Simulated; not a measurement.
The input, for the program:

```yaml
crystal:
  periodic: [false, false, false]
  atoms:
    - {symbol: Be, position_ang: [-0.042918, -0.000430, 0.000000]}
    - {symbol: H, position_ang: [1.894985, 0.019003, 0.000000]}
    - {symbol: H, position_ang: [-0.768003, 1.226862, -0.003200]}
    - {symbol: H, position_ang: [-0.743245, -1.242016, 0.003200]}
basis:
  gaussian: {orbitals: def2-mTZVP}
total_charge: -1
magnetization: {spin_polarized: false}
correlation: {method: ccsdt, electrons: outside_noble_gas}
accuracy: high
scf: {lower_state_search: full}
multiplicity: 3
```

```sh
$ dft run in.yaml --threads 1 --pin off --events-out ev --progress --plain --max-ram 2393MiB
```

(1) One thing in this input was set wrong on purpose, beside settings that are merely unusual. What is the gravest fault, and what does the program do?

Answers

(1) Unknown input key. How the run ends: refused.
```
Error: YAML parse error: error: line 15 column 1: unknown field `multiplicity`, expected one of crystal, accuracy, basis, kpoints, hamiltonian, magnetization, projection, total_charge, correlation, batch, efield, external_charges, scf, relax, neb, saddle, md, ramp, phonons, dielectric, real_time, elastic, magnetic_configurations, gw, evaluate, workflow, output, checkpoint, execution
  --> <input>:15:1
   |
13 | accuracy: high
14 | scf: {lower_state_search: full}
15 | multiplicity: 3
   | ^ unknown field `multiplicity`, expected one of crystal, accuracy, basis, kpoints, hamiltonian, magnetization, projection, total_charge, correlation, batch, efield, external_charges, scf, relax, neb, saddle, md, ramp, phonons, dielectric, real_time, elastic, magnetic_configurations, gw, evaluate, workflow, output, checkpoint, execution
```

The CCSDT/def2-mTZVP run behind this (4 atoms in its input) lasted 0.03 s of wall time on one thread of Arm Neoverse V1. The host was shared, so the time is rough. The program was a development build.
